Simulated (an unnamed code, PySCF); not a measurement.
System: sodium atom, Na, charge 0, multiplicity 2.

Total electronic energies in hartree. Cores are frozen in the correlated levels unless marked. Open shells are spin-unrestricted. No spin-orbit coupling. Non-relativistic. Basis-set limits of correlation are two-point, X^-3; Hartree-Fock from the larger set. [CCSD(T)-MP2]/basis is that difference in the basis named.

```tsv
level	program	energy (Eh)
HF/def2-TZVPPD	unnamed code	-161.85185
RI-HF/def2-TZVPPD	unnamed code	-161.85186
PBE0/def2-SVP	unnamed code	-162.11537
PBE0/def2-TZVP	unnamed code	-162.17539
BHLYP/def2-TZVPD	unnamed code	(withheld)
M06-2X/def2-TZVPD	PySCF	-162.24528
wB97M-V/def2-TZVPD	unnamed code	-162.25716
wB97X-V/def2-TZVPD	unnamed code	-162.23797
B2PLYP/def2-TZVPD	unnamed code	-162.15739
MP2/def2-SVP	unnamed code	-161.79263
MP2/def2-TZVPPD	unnamed code	-161.85185
RI-MP2/def2-TZVPPD	unnamed code	-161.85186
RI-MP2/CBS(def2-TZVPP,def2-QZVPP)	unnamed code	-161.8588
RI-MP2/CBS(def2-TZVPPD,def2-QZVPPD)	unnamed code	-161.8588
SCS-MP2/STO-3G	unnamed code	-159.66842
SCS-MP2/def2-SVPD	unnamed code	-161.79278
SCS-MP2/def2-TZVPPD	unnamed code	-161.85185
SCS-MP2/def2-QZVPP	unnamed code	-161.85879
CCSD/6-31G*	unnamed code	-161.84144
CCSD/def2-QZVPPD	unnamed code	-161.85879
CCSD/CBS(def2-TZVPP,def2-QZVPP)	unnamed code	-161.8588
RI-MP2/CBS(def2-TZVPP,def2-QZVPP)+[CCSD(T)-MP2]/def2-SVP	unnamed code	-161.8588
CCSD(T)/CBS(def2-TZVPPD,def2-QZVPPD)	unnamed code	-161.8588
```

Some entries are withheld; supply them.


- BHLYP/def2-TZVPD, energy (Eh): -162.26829

The unnamed code is a first-principles code.
